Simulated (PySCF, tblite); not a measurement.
# C5H8: protonation, NMR shifts

What do calculations give for the protonation, NMR shifts of C5H8 (`CC#CCC`)?

Computed with tblite 0.8.0 and PySCF 2.14.0 and routines of our own; the level stands in each step. Atoms count from 0.

### Step 1. The system as given

13 atoms, charge 0, multiplicity 1; geometry from: start built from the parent or by distance geometry.

### Step 2. Relaxing the molecule with GFN2-xTB

The job: settings as JSON, then the geometry in Å.

```
{"job": {"kind": "relax", "xc": "GFN2-xTB", "basis": "xTB"}, "charge": 0, "multiplicity": 1}
C      2.669400     0.465900     0.299600
C      1.266800     0.000100     0.102000
C      0.169500    -0.424400    -0.027200
C     -1.241600    -0.880600    -0.239100
C     -2.126200     0.280100     0.099700
H      2.663100     1.104600     1.189300
H      3.006300     1.059300    -0.579800
H      3.281700    -0.416900     0.467100
H     -1.364600    -1.744800     0.456700
H     -1.349700    -1.249400    -1.262800
H     -2.459200     0.256400     1.144300
H     -1.505000     1.194800    -0.022800
H     -3.019300     0.356000    -0.541000
```

Command:

```
OMP_NUM_THREADS=1 python redox_run.py task.json out
```

One launch serves the whole session: the jobs run in the order shown.

The log of the run:

```text
step      E/eV     max force
  0    -400.31394    2.761
  1    -400.23099    6.507
  2    -400.44371    0.504
  3    -400.46071    0.374
  4    -400.47810    0.365
  5    -400.48395    0.219
  6    -400.49040    0.180
  7    -400.49543    0.215
  8    -400.49893    0.193
  9    -400.50116    0.125
 10    -400.50330    0.127
 11    -400.50549    0.143
 12    -400.50757    0.138
 13    -400.50949    0.114
 14    -400.51169    0.127
 15    -400.51478    0.174
 16    -400.51881    0.233
 17    -400.52253    0.208
 18    -400.52509    0.120
 19    -400.52699    0.149
 20    -400.52854    0.121
 21    -400.53046    0.125
 22    -400.53288    0.139
 23    -400.53560    0.143
 24    -400.53852    0.139
 25    -400.54153    0.122
 26    -400.54484    0.141
 27    -400.54872    0.166
 28    -400.55267    0.160
 29    -400.55634    0.127
 30    -400.55791    0.181
 31    -400.55812    0.132
 32    -400.56032    0.083
 33    -400.56126    0.071
 34    -400.56325    0.090
 35    -400.56464    0.084
 36    -400.56566    0.071
 37    -400.56645    0.077
 38    -400.56771    0.079
 39    -400.56937    0.102
 40    -400.57114    0.121
 41    -400.57259    0.112
 42    -400.57389    0.099
 43    -400.57505    0.107
 44    -400.57611    0.126
 45    -400.57745    0.108
 46    -400.57860    0.073
 47    -400.57916    0.045
 48    -400.57945    0.042
 49    -400.57968    0.036
 50    -400.57984    0.024
 51    -400.57994    0.020
 52    -400.57999    0.018
 53    -400.58003    0.017
 54    -400.58008    0.018
 55    -400.58017    0.019
 56    -400.58025    0.017
 57    -400.58030    0.014
 58    -400.58034    0.015
 59    -400.58037    0.013
 60    -400.58040    0.014
 61    -400.58043    0.015
 62    -400.58046    0.015
 63    -400.58049    0.020
 64    -400.58056    0.026
 65    -400.58066    0.026
 66    -400.58077    0.018
 67    -400.58083    0.016
 68    -400.58085    0.014
 69    -400.58087    0.011
 70    -400.58089    0.009
```

Relaxation path: (not every step is listed) (the energy doesn't fall at every step)

```csv
step,energy from step 0 (eV),largest force (eV/Å)
0,0.0000,2.7606
1,0.0829,6.5073
2,-0.1298,0.5041
3,-0.1468,0.3740
4,-0.1642,0.3655
5,-0.1700,0.2194
6,-0.1765,0.1799
7,-0.1815,0.2146
8,-0.1850,0.1927
13,-0.1956,0.1137
18,-0.2111,0.1197
23,-0.2217,0.1430
28,-0.2387,0.1601
33,-0.2473,0.0711
38,-0.2538,0.0787
43,-0.2611,0.1069
48,-0.2655,0.0423
53,-0.2661,0.0172
58,-0.2664,0.0145
63,-0.2665,0.0203
65,-0.2667,0.0263
66,-0.2668,0.0185
67,-0.2669,0.0164
68,-0.2669,0.0142
69,-0.2669,0.0115
70,-0.2670,0.0094
```

Close pairs (by a distance rule), those that changed most:

```csv
bond,before (Å),after (Å),change (Å)
C2–C3,1.498,1.451,-0.047
C0–C1,1.491,1.448,-0.043
C3–C4,1.498,1.529,+0.031
C4–H11,1.112,1.088,-0.025
C0–H6,1.113,1.090,-0.023
C3–H8,1.116,1.094,-0.022
C1–C2,1.184,1.198,+0.015
C4–H12,1.102,1.088,-0.014
```

The next job starts from the end point, and lists it.

### Step 3. Harmonic vibrations with GFN2-xTB

The job: settings as JSON, then the geometry in Å.

```
{"job": {"kind": "ir", "xc": "GFN2-xTB", "basis": "xTB"}, "charge": 0, "multiplicity": 1}
C      2.675678     0.412121     0.371099
C      1.313621    -0.015695     0.128878
C      0.190772    -0.383388    -0.070444
C     -1.180008    -0.800025    -0.303133
C     -2.170236     0.288959     0.110767
H      2.714824     1.050479     1.253855
H      3.052338     0.971489    -0.485258
H      3.315887    -0.454918     0.534681
H     -1.374581    -1.712799     0.268229
H     -1.304087    -1.032383    -1.365330
H     -2.061252     0.516049     1.168952
H     -1.990556     1.200885    -0.454561
H     -3.191176    -0.039800    -0.071784
```

The log of the run:

```text
mode    cm-1     km/mol
  1     -10.6      0.01
  2     131.3      1.39
  3     169.8      1.54
  4     247.3      2.12
  5     273.1      1.13
  6     310.6      0.01
  7     449.4      0.66
  8     747.7      0.32
  9     810.5      8.12
 10    1010.0     10.11
 11    1022.4      7.69
 12    1026.2      8.36
 13    1082.6      2.80
 14    1085.5      0.99
 15    1207.5     28.08
 16    1233.6      1.06
 17    1327.0      0.08
 18    1392.7      1.25
 19    1409.0      0.47
 20    1459.5      0.26
 21    1461.4      4.20
 22    1461.9      4.30
 23    1496.9      2.07
 24    1505.0      2.70
 25    2422.7      1.11
 26    2936.9     37.91
 27    2953.5     43.54
 28    2997.6     30.31
 29    2997.9     30.28
 30    3006.8     34.75
 31    3030.5     53.71
 32    3035.6     45.71
 33    3041.2     26.06
ZPE 291.617  H(298)-E 312.643  G(298)-E 211.332 kJ/mol  S 339.80 J/(mol K)
```

The strongest bands and the atoms that carry them (share of the mass-weighted mode):

```csv
cm⁻¹,km/mol,atoms
1208,28.1,"C2 22 %, C1 21 %, H9 14 %, H8 14 %"
2937,37.9,"H9 47 %, H8 43 %"
2954,43.5,"H8 50 %, H9 46 %"
2998,30.3,"H7 64 %, H5 15 %, H6 13 %"
2998,30.3,"H5 46 %, H6 45 %"
3007,34.8,"H6 36 %, H5 32 %, H7 29 %"
3030,53.7,H12 89 %
3036,45.7,"H11 57 %, H10 34 %"
```

### Step 4. Optimising the geometry at PBE0-D3(BJ)/def2-SVP

Settings changed since step 3:

```diff
@@ -1,2 +1,2 @@
-{"job": {"kind": "ir", "xc": "GFN2-xTB", "basis": "xTB"}, "charge": 0, "multiplicity": 1}
+{"job": {"xc": "PBE0", "basis": "def2-SVP", "d3": "d3bj", "grid": 1, "kind": "geom"}, "charge": 0, "multiplicity": 1}
 C      2.675678     0.412121     0.371099
```

The log of the run:

```text
step   0  E = -194.90983962  max force = 0.022346
step   1  E = -194.91144458  max force = 0.002233
step   2  E = -194.91146424  max force = 0.000194
step   3  E = -194.91146569  max force = 0.000098
optimisation converged
```

It took 16 s on 1 thread of Arm Neoverse V1, shared host; peak memory 0.44 GiB.

Along the way:

```csv
step,energy from step 0 (eV),largest force component (eV/Å)
0,0.0000,1.1491
1,-0.0437,0.1148
2,-0.0442,0.0100
3,-0.0442,0.0050
```

Close pairs (by a distance rule), those that changed most:

```csv
bond,before (Å),after (Å),change (Å)
C1–C2,1.198,1.213,+0.014
C4–H12,1.088,1.100,+0.012
C4–H10,1.088,1.100,+0.012
C4–H11,1.088,1.100,+0.012
C0–H6,1.090,1.101,+0.011
C0–H5,1.090,1.101,+0.011
C0–H7,1.090,1.101,+0.011
C3–H8,1.094,1.104,+0.010
```

The final coordinates are the input of the step that follows.

```csv
at the end point,value
point group (found at 0.08 Å tolerance),C1
"rotational constants (GHz, main isotopes)","20.633, 2.068, 1.948"
dipole moment (D),0.09
```

### Step 5. Harmonic vibrations (C5H8): PBE0-D3(BJ)/def2-SVP

The job: settings as JSON, then the geometry in Å.

```
{"job": {"xc": "PBE0", "basis": "def2-SVP", "d3": "d3bj", "grid": 2, "kind": "hessian"}, "charge": 0, "multiplicity": 1}
C      2.707312     0.411260     0.373165
C      1.336973    -0.013530     0.132498
C      0.196815    -0.373337    -0.070240
C     -1.185671    -0.780306    -0.301750
C     -2.208195     0.276919     0.110887
H      2.773939     1.060994     1.260106
H      3.108359     0.975017    -0.483932
H      3.369071    -0.452707     0.543056
H     -1.379150    -1.719721     0.244811
H     -1.313720    -1.026557    -1.370172
H     -2.120398     0.512330     1.181775
H     -2.056121     1.210752    -0.450192
H     -3.232515    -0.076393    -0.080754
```

The log of the run:

```text
coarse grid: 10392 points
cycle   1  E = -194.8472448452  dE =  3.496e-01  |g| = 3.379e-01  |ddm| = 3.686e+00
cycle   2  E = -194.8551753138  dE = -7.930e-03  |g| = 2.983e-01  |ddm| = 7.361e-01
cycle   3  E = -194.8803158704  dE = -2.514e-02  |g| = 3.879e-02  |ddm| = 3.563e-01
cycle   4  E = -194.8803578212  dE = -4.195e-05  |g| = 3.653e-02  |ddm| = 6.199e-02
cycle   5  E = -194.8806863107  dE = -3.285e-04  |g| = 7.020e-03  |ddm| = 3.542e-02
cycle   6  E = -194.8806976733  dE = -1.136e-05  |g| = 1.792e-03  |ddm| = 7.982e-03
cycle   7  E = -194.8806985326  dE = -8.592e-07  |g| = 1.474e-04  |ddm| = 2.112e-03
final grid: 99016 points
cycle   8  E = -194.9114707938  dE = -1.964e-05  |g| = 6.364e-03  |ddm| = 2.539e-02
cycle   9  E = -194.9114698422  dE =  9.517e-07  |g| = 6.733e-03  |ddm| = 1.233e-02
cycle  10  E = -194.9114817271  dE = -1.188e-05  |g| = 5.394e-04  |ddm| = 6.428e-03
cycle  11  E = -194.9114817906  dE = -6.353e-08  |g| = 2.481e-04  |ddm| = 6.898e-04
cycle  12  E = -194.9114818047  dE = -1.412e-08  |g| = 7.594e-05  |ddm| = 2.649e-04
cycle  13  E = -194.9114818062  dE = -1.488e-09  |g| = 8.253e-06  |ddm| = 7.794e-05
cycle  14  E = -194.9114818062  dE = -1.700e-11  |g| = 1.191e-06  |ddm| = 1.342e-05
converged SCF energy = -194.9114818062

mode    cm-1
  1     -19.6
  2     130.8
  3     174.8
  4     270.7
  5     314.7
  6     416.0
  7     523.4
  8     725.3
  9     783.0
 10     983.6
 11    1031.1
 12    1032.1
 13    1088.8
 14    1089.7
 15    1186.1
 16    1272.5
 17    1351.1
 18    1391.6
 19    1395.5
 20    1444.9
 21    1445.6
 22    1446.1
 23    1465.3
 24    1477.3
 25    2388.8
 26    3048.7
 27    3050.6
 28    3062.6
 29    3094.6
 30    3139.6
 31    3139.9
 32    3161.1
 33    3165.1
ZPE 297.335  H(298)-E 317.667  G(298)-E 218.365 kJ/mol  S 333.06 J/(mol K)
```

It took 3.5 min on 1 thread of Arm Neoverse V1, shared host; peak memory 1.6 GiB.

Zero-point energy 297.33 kJ/mol (xTB gave 291.62). The log holds an imaginary mode, so this geometry is no minimum and the value is not that of one.

### Step 6. Single point (C5H8): wB97X-D3(BJ)/def2-TZVP

Geometry: PBE0-D3(BJ)/def2-SVP.

Settings changed since step 5:

```diff
@@ -1,2 +1,2 @@
-{"job": {"xc": "PBE0", "basis": "def2-SVP", "d3": "d3bj", "grid": 2, "kind": "hessian"}, "charge": 0, "multiplicity": 1}
+{"job": {"kind": "sp", "xc": "wB97X", "basis": "def2-TZVP", "d3": "d3bj", "grid": 2}, "charge": 0, "multiplicity": 1}
 C      2.707312     0.411260     0.373165
```

The log of the run:

```text
coarse grid: 10392 points
cycle   1  E = -195.4571009938  dE =  5.848e-01  |g| = 2.761e-01  |ddm| = 2.735e+00
cycle   2  E = -195.4749655398  dE = -1.786e-02  |g| = 1.404e-01  |ddm| = 8.055e-01
cycle   3  E = -195.4795528207  dE = -4.587e-03  |g| = 3.312e-02  |ddm| = 1.788e-01
cycle   4  E = -195.4798500685  dE = -2.972e-04  |g| = 9.290e-03  |ddm| = 6.067e-02
cycle   5  E = -195.4798666065  dE = -1.654e-05  |g| = 4.799e-03  |ddm| = 1.558e-02
cycle   6  E = -195.4798719091  dE = -5.303e-06  |g| = 1.170e-03  |ddm| = 5.513e-03
final grid: 99016 points
cycle   7  E = -195.4641283955  dE = -3.855e-05  |g| = 2.547e-03  |ddm| = 9.200e-02
cycle   8  E = -195.4641289361  dE = -5.407e-07  |g| = 2.064e-03  |ddm| = 7.554e-03
cycle   9  E = -195.4641298224  dE = -8.863e-07  |g| = 5.515e-04  |ddm| = 1.678e-03
cycle  10  E = -195.4641298830  dE = -6.057e-08  |g| = 2.235e-04  |ddm| = 6.695e-04
cycle  11  E = -195.4641298951  dE = -1.213e-08  |g| = 1.937e-05  |ddm| = 2.658e-04
cycle  12  E = -195.4641298953  dE = -1.841e-10  |g| = 7.825e-06  |ddm| = 7.135e-05
converged SCF energy = -195.4641298953
```

Run time: 10 s. Hardware: 1 thread of Arm Neoverse V1, shared host; peak memory 0.67 GiB.

### Step 7. Optimising the geometry with GFN2-xTB

This step treats C5H9+, `C/[C+]=C\CC`.

The job: settings as JSON, then the geometry in Å.

```
{"job": {"kind": "relax", "xc": "GFN2-xTB", "basis": "xTB"}, "charge": 1, "multiplicity": 1}
C      2.723600     0.405100     0.367900
C      1.326200    -0.004900     0.109500
C      0.214300    -0.380900    -0.067000
C     -1.188200    -0.765700    -0.322400
C     -2.211400     0.273100     0.122200
H      2.762900     1.059300     1.251300
H      3.108800     0.980800    -0.494900
H      3.380500    -0.443700     0.548100
H     -1.370100    -1.726600     0.243600
H     -1.323100    -1.029200    -1.364900
H     -2.127300     0.508400     1.174900
H     -2.064600     1.204000    -0.450300
H     -3.243700    -0.074000    -0.064200
H      0.214100    -0.850600     0.868300
```

The log of the run:

```text
step      E/eV     max force
  0    -400.74468    8.423
  1    -400.32587   10.840
  2    -401.13590    2.337
  3    -401.20142    1.248
  4    -401.24974    1.286
  5    -401.37427    1.585
  6    -401.40470    0.552
  7    -401.42842    0.521
  8    -401.48505    0.890
  9    -401.51058    0.584
 10    -401.53188    0.352
 11    -401.54368    0.338
 12    -401.55835    0.380
 13    -401.57539    0.412
 14    -401.59369    0.432
 15    -401.60995    0.426
 16    -401.62648    0.370
 17    -401.64560    0.554
 18    -401.66839    0.643
 19    -401.69216    0.619
 20    -401.71158    0.441
 21    -401.72703    0.264
 22    -401.74133    0.269
 23    -401.75194    0.379
 24    -401.75933    0.368
 25    -401.76524    0.160
 26    -401.76964    0.172
 27    -401.77246    0.259
 28    -401.77774    0.188
 29    -401.78194    0.159
 30    -401.78501    0.147
 31    -401.78670    0.127
 32    -401.78821    0.112
 33    -401.78974    0.096
 34    -401.79129    0.092
 35    -401.79249    0.102
 36    -401.79370    0.119
 37    -401.79517    0.123
 38    -401.79731    0.188
 39    -401.80015    0.252
 40    -401.80305    0.269
 41    -401.80557    0.155
 42    -401.80754    0.116
 43    -401.80895    0.220
 44    -401.81108    0.262
 45    -401.81606    0.183
 46    -401.81950    0.151
 47    -401.82063    0.139
 48    -401.82191    0.213
 49    -401.82310    0.107
 50    -401.82488    0.076
 51    -401.82582    0.086
 52    -401.82670    0.073
 53    -401.82746    0.066
 54    -401.82822    0.059
 55    -401.82880    0.060
 56    -401.82925    0.062
 57    -401.82961    0.043
 58    -401.82990    0.041
 59    -401.83011    0.034
 60    -401.83027    0.034
 61    -401.83042    0.029
 62    -401.83058    0.041
 63    -401.83071    0.034
 64    -401.83080    0.027
 65    -401.83089    0.028
 66    -401.83101    0.031
 67    -401.83115    0.039
 68    -401.83126    0.028
 69    -401.83133    0.025
 70    -401.83141    0.023
 71    -401.83154    0.035
 72    -401.83174    0.047
 73    -401.83198    0.038
 74    -401.83220    0.037
 75    -401.83239    0.044
 76    -401.83262    0.049
 77    -401.83291    0.059
 78    -401.83318    0.047
 79    -401.83336    0.036
 80    -401.83350    0.033
 81    -401.83373    0.048
 82    -401.83422    0.082
 83    -401.83521    0.126
 84    -401.83661    0.149
 85    -401.83774    0.114
 86    -401.83798    0.087
 87    -401.83838    0.080
 88    -401.83875    0.055
 89    -401.83890    0.041
 90    -401.83925    0.041
 91    -401.83947    0.033
 92    -401.83966    0.038
 93    -401.83988    0.052
 94    -401.84017    0.054
 95    -401.84039    0.040
 96    -401.84050    0.025
 97    -401.84056    0.017
 98    -401.84059    0.017
 99    -401.84061    0.014
100    -401.84064    0.011
101    -401.84064    0.006
```

Relaxation path: (not every step is listed) (the energy doesn't fall at every step)

```csv
step,energy from step 0 (eV),largest force (eV/Å)
0,0.0000,8.4228
1,0.4188,10.8405
2,-0.3912,2.3370
3,-0.4567,1.2483
4,-0.5051,1.2855
5,-0.6296,1.5855
6,-0.6600,0.5515
7,-0.6837,0.5215
8,-0.7404,0.8901
16,-0.8818,0.3701
24,-1.0146,0.3683
32,-1.0435,0.1121
40,-1.0584,0.2685
48,-1.0772,0.2129
56,-1.0846,0.0620
64,-1.0861,0.0266
72,-1.0871,0.0469
80,-1.0888,0.0332
88,-1.0941,0.0545
96,-1.0958,0.0247
97,-1.0959,0.0165
98,-1.0959,0.0166
99,-1.0959,0.0145
100,-1.0960,0.0108
101,-1.0960,0.0064
```

Distances of close pairs at the start and the end, largest changes first:

```csv
bond,before (Å),after (Å),change (Å)
C0–C1,1.479,1.393,-0.086
C1–C2,1.187,1.261,+0.075
C2–C3,1.477,1.528,+0.052
C2–H13,1.047,1.087,+0.041
C3–H8,1.130,1.092,-0.038
C4–H12,1.105,1.088,-0.016
C4–H11,1.103,1.087,-0.015
C3–C4,1.524,1.517,-0.008
```

The end geometry stands in the next job.

### Step 8. Infrared spectrum with GFN2-xTB

The job: settings as JSON, then the geometry in Å.

```
{"job": {"kind": "ir", "xc": "GFN2-xTB", "basis": "xTB"}, "charge": 1, "multiplicity": 1}
C      2.615696     0.324960     0.136676
C      1.325172    -0.086683     0.462542
C      0.147510    -0.469524     0.703046
C     -1.004871    -0.669580    -0.280957
C     -2.181373     0.208113     0.101498
H      2.940450     1.149493     0.782306
H      2.579189     0.768219    -0.870431
H      3.339059    -0.492895     0.133408
H     -1.277994    -1.724952    -0.223624
H     -0.659593    -0.443761    -1.288849
H     -2.567817    -0.043311     1.085766
H     -1.914402     1.261936     0.084137
H     -2.975598     0.054367    -0.626703
H     -0.163445    -0.681321     1.723247
```

The log of the run:

```text
mode    cm-1     km/mol
  1     -35.4     17.00
  2      59.1      1.58
  3     117.5     14.59
  4     242.7      3.29
  5     305.9      2.93
  6     352.9     18.93
  7     433.1      7.54
  8     676.9     54.46
  9     755.0     49.61
 10     812.2     20.15
 11     871.9     11.08
 12     952.2    140.54
 13     989.1     14.49
 14    1014.8     18.55
 15    1067.7      9.33
 16    1093.6      9.29
 17    1128.6      1.79
 18    1204.5      5.41
 19    1246.8    250.86
 20    1271.1     11.72
 21    1293.9     49.89
 22    1371.9     30.48
 23    1403.1     36.42
 24    1436.7      7.25
 25    1455.1     16.85
 26    1474.1     11.34
 27    1994.5    547.44
 28    2878.4     60.41
 29    2942.2     76.29
 30    2959.0     93.89
 31    2983.2      1.86
 32    2993.8     21.86
 33    3019.8      1.27
 34    3038.1      9.48
 35    3054.3      7.50
 36    3057.5      9.23
ZPE 310.947  H(298)-E 332.839  G(298)-E 230.973 kJ/mol  S 341.66 J/(mol K)
```

The strongest bands and the atoms that carry them (share of the mass-weighted mode):

```csv
cm⁻¹,km/mol,atoms
677,54.5,"H13 56 %, C2 30 %"
952,140.5,H13 58 %
1247,250.9,"H5 43 %, H6 32 %, C0 10 %"
1294,49.9,"H7 55 %, H6 31 %"
1994,547.4,"C1 63 %, C2 31 %"
2878,60.4,H6 85 %
2942,76.3,H5 84 %
2959,93.9,H13 89 %
```

### Step 9. Geometry optimisation at PBE0-D3(BJ)/def2-SVP

This step treats C5H9+, `C/[C+]=C\CC`.

Settings changed since step 8:

```diff
@@ -1,2 +1,2 @@
-{"job": {"kind": "ir", "xc": "GFN2-xTB", "basis": "xTB"}, "charge": 1, "multiplicity": 1}
+{"job": {"xc": "PBE0", "basis": "def2-SVP", "d3": "d3bj", "grid": 1, "kind": "geom"}, "charge": 1, "multiplicity": 1}
 C      2.615696     0.324960     0.136676
```

The log of the run:

```text
step   0  E = -195.21312147  max force = 0.017692
step   1  E = -195.21576211  max force = 0.002281
step   2  E = -195.21586853  max force = 0.000835
step   3  E = -195.21592463  max force = 0.000682
step   4  E = -195.21596253  max force = 0.000749
step   5  E = -195.21598024  max force = 0.000410
step   6  E = -195.21598610  max force = 0.000180
optimisation converged
```

Wall time 32 s (1 thread of Arm Neoverse V1, shared host); peak memory 0.67 GiB.

Relaxation path:

```csv
step,energy from step 0 (eV),largest force component (eV/Å)
0,0.0000,0.9098
1,-0.0719,0.1173
2,-0.0748,0.0429
3,-0.0763,0.0351
4,-0.0773,0.0385
5,-0.0778,0.0211
6,-0.0780,0.0093
```

Close pairs (by a distance rule), those that changed most:

```csv
bond,before (Å),after (Å),change (Å)
C2–H13,1.087,1.111,+0.024
C0–H6,1.101,1.120,+0.019
C0–C1,1.393,1.407,+0.014
C1–C2,1.261,1.275,+0.013
C4–H10,1.087,1.100,+0.013
C4–H11,1.087,1.099,+0.012
C4–H12,1.088,1.100,+0.011
C3–H8,1.092,1.103,+0.011
```

The final coordinates are the input of the step that follows.

```csv
at the end point,value
point group (found at 0.08 Å tolerance),C1
"rotational constants (GHz, main isotopes)","17.589, 2.104, 2.087"
```

(Part 1 of 3 ends here.)
